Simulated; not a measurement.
The input, for the program:

```yaml
crystal:
  periodic: [false, false, false]
  atoms:
    - {symbol: N, position_ang: [0.000000, -0.625681, 0.243629]}
    - {symbol: S, position_ang: [0.000000, 0.295697, -1.836440]}
    - {symbol: S, position_ang: [0.000000, 0.029331, 1.722360]}
    - {symbol: H, position_ang: [0.000000, -1.645207, 0.243629]}
basis:
  gaussian: {orbitals: STO-3G}
correlation: {method: sc_nevpt2, electrons: outside_noble_gas, active_space: {window: {electrons: 2, orbitals: 2}}}
accuracy: high
scf: {lower_state_search: off}
output: {forces: true}
```

```sh
$ dft run in.yaml --threads 1 --pin off --events-out ev --progress --plain --max-ram 2393MiB
```

Log:

```
these checks for a lower state are left out or cut short: stability, starts, cluster_reference, orbital_swaps, neighbouring_geometries, increment
417 factors; integrals over basis functions are off by at most 1.2e-8 eV
mean field evaluation 1: about -22861.4137 eV, gradient 3.6e1 eV
mean field evaluation 2: about -22861.4731 eV, gradient 3.6e1 eV
mean field evaluation 4: about -22867.7711 eV, gradient 1.7e1 eV
mean field evaluation 8: about -22870.1063 eV, gradient 5.4e-1 eV
mean field evaluation 16: about -22870.0977 eV, gradient 2.9e-8 eV
mean field -22870.09772113 eV, -840.4605893427 hartree, gradient 3.4e-8 eV, S^2 0.000000; 0 other end points of the search recorded, 0 dependent functions left out
reference -22870.09772113 eV, -840.4605893427 hartree; 20, 20 occupied and 4, 4 virtual orbitals, 417 factors
state -22871.94967348 eV, -840.5286473361 hartree
state -22871.94967348 eV, -840.5286473361 hartree; corrected -22873.92460518 eV, -840.6012247375 hartree
the calculation of the forces begins
Total energy: -22873.92460518 eV, -840.6012247375 hartree
Atom 0 at     0.000000    -0.625681     0.243629 Å, force    -0.000000     3.783181    -3.705463 eV/Å
Atom 1 at     0.000000     0.295697    -1.836440 Å, force    -0.000000    -1.113824     2.624743 eV/Å
Atom 2 at     0.000000     0.029331     1.722360 Å, force     0.000000     0.250316     0.818388 eV/Å
Atom 3 at     0.000000    -1.645207     0.243629 Å, force     0.000000    -2.919673     0.262331 eV/Å
Dipole moment:     0.000000    -0.356892     0.686366 e Å
Checks for a lower state left out: stability, starts, cluster_reference, orbital_swaps, neighbouring_geometries, increment
```

Natural occupations: 1.7528 0.2472.

Forces (eV/Å):
```
N    0.000  3.783 -3.705
S    0.000 -1.114  2.625
S    0.000  0.250  0.818
H    0.000 -2.920  0.262
```

Ran on 1 thread of Arm Neoverse V2, shared host: 0.57 s wall, 0.18 GiB peak host memory.
